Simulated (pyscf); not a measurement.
PySCF, gas phase, ωB97X-D3(BJ)/def2-SVP geometries.

### Question
For `[F][C]([F])([O][SiH3])[O][SiH3]` → `[SiH3][O][SiH3]` + `[O]=[C]([F])[F]`, an elimination (singlet surface; O–Si, C–O broken, O–Si formed), PBE/def2-TZVP gives ΔE‡ = 23.9 kcal/mol and ΔE = +2.2 kcal/mol (zero: the reactant's lowest minimum found). In which direction and how far do B3LYP-D3(BJ)/def2-TZVP, M06-2X/def2-TZVP, ωB97M-D3(BJ)/def2-TZVP move these?

### Answer
B3LYP-D3(BJ): ΔE‡ = 27.5 kcal/mol, ΔE = +4.1 kcal/mol; M06-2X: ΔE‡ = 29.9 kcal/mol, ΔE = +10.3 kcal/mol; ωB97M-D3(BJ): ΔE‡ = 27.9 kcal/mol, ΔE = +6.2 kcal/mol. PBE's barrier lies under all of them, by 3.6 to 6.0 kcal/mol. Its reaction energy lies under all of them, by 1.9 to 8.1 kcal/mol. F–C(F)(O–SiH₃)–O–SiH₃ lies 35.2 kcal/mol over its isomer F–CH(F)–O–SiH₂–O–SiH₃ (electronic energy, ωB97M-D3(BJ)). One saddle was located; it need not be the lowest between these sides.
